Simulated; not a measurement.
The multiplicity was assumed; other spin states weren't computed. The geometry has D6 symmetry (within 0.05 Å) and had no frequency check at the DFT level, so a distortion to lower symmetry isn't ruled out.

Species: C24 cage (charge 0, multiplicity 1).

Calculation: CAM-B3LYP-D3(BJ)/def2-SVP. No frequencies were computed at this level.

Input:
```yaml
crystal:
  periodic: [false, false, false]
  atoms:
    - { symbol: C, position_ang: [2.285325, 0.068333, 0.386928] }
    - { symbol: C, position_ang: [1.415353, 0.05182, 1.622833] }
    - { symbol: C, position_ang: [1.991877, -1.123285, -0.384471] }
    - { symbol: C, position_ang: [1.201571, -1.944432, 0.386769] }
    - { symbol: C, position_ang: [0.751781, -1.20032, 1.622669] }
    - { symbol: C, position_ang: [1.968434, 1.162635, -0.384952] }
    - { symbol: C, position_ang: [0.662725, 1.252468, 1.622234] }
    - { symbol: C, position_ang: [1.083188, 2.013199, 0.385952] }
    - { symbol: C, position_ang: [1.230723, -0.704445, -1.621337] }
    - { symbol: C, position_ang: [1.225501, 0.712612, -1.621497] }
    - { symbol: C, position_ang: [0.023151, -2.285957, -0.385325] }
    - { symbol: C, position_ang: [0.006056, -1.417377, -1.621826] }
    - { symbol: C, position_ang: [-0.664424, -1.251864, 1.621985] }
    - { symbol: C, position_ang: [-1.08359, -2.01304, 0.385548] }
    - { symbol: C, position_ang: [-0.75351, 1.200918, 1.62141] }
    - { symbol: C, position_ang: [-1.417074, -0.051199, 1.621351] }
    - { symbol: C, position_ang: [-0.02274, 2.285853, -0.386177] }
    - { symbol: C, position_ang: [-1.201969, 1.944596, 0.384782] }
    - { symbol: C, position_ang: [-0.004318, 1.416827, -1.622401] }
    - { symbol: C, position_ang: [-1.223793, -0.7132, -1.622579] }
    - { symbol: C, position_ang: [-1.228958, 0.703855, -1.622846] }
    - { symbol: C, position_ang: [-1.968018, -1.162768, -0.386588] }
    - { symbol: C, position_ang: [-2.285738, -0.068186, 0.384531] }
    - { symbol: C, position_ang: [-1.991453, 1.123158, -0.386994] }
basis:
  gaussian: { orbitals: def2-svp }
hamiltonian:
  xc: cam_b3lyp
  dispersion: d3bj
relax:
  max_steps: 150
```

Output:

```
Functional definition: CAM-B3LYP
4056 factors; integrals over basis functions are off by at most 3.5e-4 eV
1096 factors; integrals over basis functions are off by at most 3.2e-7 eV
mean field evaluation 1: about -24827.5059 eV, gradient 5.5e1 eV
mean field evaluation 2: about -24828.9572 eV, gradient 5.5e1 eV
mean field evaluation 4: about -24835.1643 eV, gradient 1.6e0 eV
mean field evaluation 8: about -24835.3265 eV, gradient 5.6e-2 eV
mean field evaluation 16: about -24835.3265 eV, gradient 2.4e-4 eV
mean field -24835.32647965 eV, -912.6814141383 hartree, gradient 3.8e-5 eV, S^2 0.000000; 0 other end points of the search recorded, 0 dependent functions left out
reference -24835.32660164 eV, -912.6814186215 hartree; 72, 72 occupied and 264, 264 virtual orbitals, 4056 factors
relax step   1: F+E_penalty+E_count = -24836.77258924 eV  Δ(F+E_penalty+E_count) = +0.000e0 eV  max|allowed force component| = 9.487e-1 eV/Å  Δτ_max = 0.0000 Å  (39 SCF iters, accepted)
these checks for a lower state are left out or cut short: starts, cluster_reference, orbital_swaps, neighbouring_geometries, increment
4056 factors; integrals over basis functions are off by at most 3.5e-4 eV
1096 factors; integrals over basis functions are off by at most 3.2e-7 eV
mean field -24835.41429931 eV, -912.6846414513 hartree, gradient 1.7e-5 eV, S^2 0.000000; 0 other end points of the search recorded, 0 dependent functions left out
reference -24835.41442154 eV, -912.6846459432 hartree; 72, 72 occupied and 264, 264 virtual orbitals, 4056 factors
relax step   2: F+E_penalty+E_count = -24836.86944812 eV  Δ(F+E_penalty+E_count) = -9.686e-2 eV  max|allowed force component| = 4.332e-1 eV/Å  Δτ_max = 0.0093 Å  (42 SCF iters, accepted)
these checks for a lower state are left out or cut short: starts, cluster_reference, orbital_swaps, neighbouring_geometries, increment
4056 factors; integrals over basis functions are off by at most 3.6e-4 eV
1096 factors; integrals over basis functions are off by at most 3.2e-7 eV
mean field evaluation 32: about -24835.4293 eV, gradient 1.6e-4 eV
mean field -24835.42934739 eV, -912.6851944578 hartree, gradient 2.6e-5 eV, S^2 0.000000; 0 other end points of the search recorded, 0 dependent functions left out
reference -24835.42946977 eV, -912.6851989554 hartree; 72, 72 occupied and 264, 264 virtual orbitals, 4056 factors
relax step   3: F+E_penalty+E_count = -24836.89258166 eV  Δ(F+E_penalty+E_count) = -2.313e-2 eV  max|allowed force component| = 2.282e-2 eV/Å  Δτ_max = 0.0064 Å  (40 SCF iters, accepted)
these checks for a lower state are left out or cut short: starts, cluster_reference, orbital_swaps, neighbouring_geometries, increment
4056 factors; integrals over basis functions are off by at most 3.6e-4 eV
1096 factors; integrals over basis functions are off by at most 3.2e-7 eV
mean field -24835.42904928 eV, -912.6851835025 hartree, gradient 1.4e-5 eV, S^2 0.000000; 0 other end points of the search recorded, 0 dependent functions left out
reference -24835.42917167 eV, -912.6851880005 hartree; 72, 72 occupied and 264, 264 virtual orbitals, 4056 factors
relax step   4: F+E_penalty+E_count = -24836.89266256 eV  Δ(F+E_penalty+E_count) = -8.090e-5 eV  max|allowed force component| = 3.148e-3 eV/Å  Δτ_max = 0.0007 Å  (34 SCF iters, accepted)
4056 factors; integrals over basis functions are off by at most 3.6e-4 eV
1096 factors; integrals over basis functions are off by at most 3.2e-7 eV
mean field -24835.42904928 eV, -912.6851835025 hartree, gradient 1.4e-5 eV, S^2 0.000000; 1 other end points of the search recorded, 0 dependent functions left out
reference -24835.42917167 eV, -912.6851880005 hartree; 72, 72 occupied and 264, 264 virtual orbitals, 4056 factors
Total energy: -24836.89278496 eV, -912.7389747965 hartree
Atom 0 at     2.294140     0.078575     0.380740 Å, force    -0.002172     0.000926    -0.002788 eV/Å
Atom 1 at     1.416604     0.060456     1.632735 Å, force    -0.001747    -0.001832    -0.000572 eV/Å
Atom 2 at     1.994897    -1.136457    -0.378270 Å, force    -0.002449     0.000319     0.002768 eV/Å
Atom 3 at     1.214850    -1.947262     0.380563 Å, force    -0.000013     0.000930    -0.003148 eV/Å
Atom 4 at     0.759933    -1.197151     1.632588 Å, force    -0.002402     0.001190    -0.000424 eV/Å
Atom 5 at     1.981454     1.158926    -0.378722 Å, force    -0.000489    -0.001021     0.003101 eV/Å
Atom 6 at     0.655776     1.257860     1.632032 Å, force     0.000267    -0.002508    -0.000535 eV/Å
Atom 7 at     1.078872     2.026122     0.379743 Å, force    -0.001104    -0.001372    -0.003043 eV/Å
Atom 8 at     1.227794    -0.712683    -1.631218 Å, force    -0.000787     0.002360     0.000660 eV/Å
Atom 9 at     1.231242     0.706033    -1.631435 Å, force    -0.002644     0.000270     0.000369 eV/Å
Atom 10 at     0.013349    -2.295468    -0.379117 Å, force    -0.000269     0.001411     0.003134 eV/Å
Atom 11 at    -0.002592    -1.418943    -1.631654 Å, force     0.001432     0.002146     0.000426 eV/Å
Atom 12 at    -0.657495    -1.257247     1.631797 Å, force    -0.000399     0.002563    -0.000533 eV/Å
Atom 13 at    -1.079264    -2.025964     0.379341 Å, force     0.001135     0.001354    -0.003036 eV/Å
Atom 14 at    -0.761659     1.197764     1.631342 Å, force     0.002518    -0.001112    -0.000414 eV/Å
Atom 15 at    -1.418327    -0.059836     1.631253 Å, force     0.001765     0.001694    -0.000572 eV/Å
Atom 16 at    -0.012937     2.295343    -0.379971 Å, force     0.000254    -0.001402     0.003086 eV/Å
Atom 17 at    -1.215243     1.947414     0.378559 Å, force    -0.000018    -0.000923    -0.003147 eV/Å
Atom 18 at     0.004332     1.418369    -1.632179 Å, force    -0.001407    -0.002245     0.000556 eV/Å
Atom 19 at    -1.229509    -0.706619    -1.632490 Å, force     0.002726    -0.000198     0.000503 eV/Å
Atom 20 at    -1.226048     0.712097    -1.632771 Å, force     0.000679    -0.002328     0.000533 eV/Å
Atom 21 at    -1.981040    -1.159045    -0.380397 Å, force     0.000467     0.000998     0.003049 eV/Å
Atom 22 at    -2.294538    -0.078418     0.378336 Å, force     0.002182    -0.000898    -0.002788 eV/Å
Atom 23 at    -1.994491     1.136336    -0.380804 Å, force     0.002476    -0.000321     0.002817 eV/Å
Dipole moment:     0.000001     0.000000    -0.000002 e Å
```

Cost: about 8 core-minutes (a rough figure).
